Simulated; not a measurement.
in.yaml

```yaml
crystal:
  periodic: [false, false, false]
  atoms:
    - {symbol: Si, position_ang: [-0.071427, 0.000011, -0.125645]}
    - {symbol: H, position_ang: [3.438299, -0.000509, 2.098282]}
    - {symbol: H, position_ang: [-0.723851, 1.130414, 0.701364]}
    - {symbol: H, position_ang: [-0.724181, -1.130208, 0.701356]}
basis:
  gaussian: {orbitals: aug-cc-pVDZ}
total_charge: -1
magnetization: {spin_polarized: true, initial_magnetization: 0}
hamiltonian: {xc: hf}
output: {orbitals: {seedname: orbitals}}
```

```sh
$ dft run in.yaml --threads 1 --pin off --events-out ev --progress --plain --max-ram 2816MiB --backend cpu
```

(1) Roughly how long does this take on 1 thread of AMD EPYC 7R13, shared host, and how much host memory?

```
626 factors; their error is unknown
mean field evaluation 1: about -7903.3481 eV, gradient 1.1e1 eV
mean field evaluation 2: about -7905.0357 eV, gradient 2.6e0 eV
mean field evaluation 4: about -7905.1408 eV, gradient 2.0e-1 eV
mean field evaluation 8: about -7905.4331 eV, gradient 8.6e-4 eV
mean field evaluation 16: about -7905.5046 eV, gradient 7.5e-1 eV
mean field evaluation 32: about -7906.0714 eV, gradient 1.6e-3 eV
mean field evaluation 64: about -7905.6763 eV, gradient 1.7e0 eV
mean field evaluation 96: about -7906.0536 eV, gradient 8.8e-1 eV
mean field evaluation 128: about -7905.1408 eV, gradient 2.0e-1 eV
mean field -7906.07138053 eV, -290.5427643067 hartree, gradient 2.0e-5 eV, S^2 0.976569; 5 other end points of the search recorded, 0 dependent functions left out
reference -7906.07138053 eV, -290.5427643067 hartree; 9, 9 occupied and 45, 45 virtual orbitals, 626 factors
Total energy: -7906.07138053 eV, -290.5427643067 hartree
```

Results:

(1) 0.79 s wall and 0.13 GiB.
